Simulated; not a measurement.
C₃H₆S₂ (`C1CSCS1`), relaxed with RKS PBE0-D4/def2-TZVP in the Gaussian-basis code of the program from a PBE-D4/def2-SVP geometry. The force threshold is 0.005 eV/Å; the program also tests the step.

Charge 0, multiplicity 1.

Start:

```xyz
11

C     0.834    0.818   -0.195
C    -0.027    0.117   -1.239
S    -0.683   -1.427   -0.491
C    -0.716   -0.815    1.258
S    -0.168    0.927    1.331
H     1.086    1.857   -0.493
H     1.776    0.261   -0.008
H     0.566   -0.183   -2.128
H    -0.861    0.771   -1.565
H    -1.747   -0.855    1.664
H    -0.060   -1.472    1.866
```

```tsv
step	energy (eV)	largest force (eV/Å)	largest move (Å)
1	-24870.3291	0.826	0.000
2	-24870.3891	0.308	0.024
3	-24870.3987	0.085	0.024
4	-24870.3998	0.036	0.012
5	-24870.4001	0.029	0.018
6	-24870.4004	0.029	0.049
7	-24870.4006	0.014	0.005
8	-24870.4006	0.003	0.008
9	-24870.4006	0.002	0.009
```

End:

```xyz
11

C     0.810    0.809   -0.181
C    -0.026    0.114   -1.234
S    -0.767   -1.362   -0.489
C    -0.701   -0.805    1.244
S    -0.200    0.921    1.306
H     1.070    1.828   -0.479
H     1.729    0.255    0.023
H     0.587   -0.218   -2.076
H    -0.810    0.777   -1.602
H    -1.690   -0.882    1.695
H    -0.002   -1.437    1.793
```

Run time 34 s (4 threads of an Arm Neoverse V1 on a shared host); peak host memory 0.58 GiB.
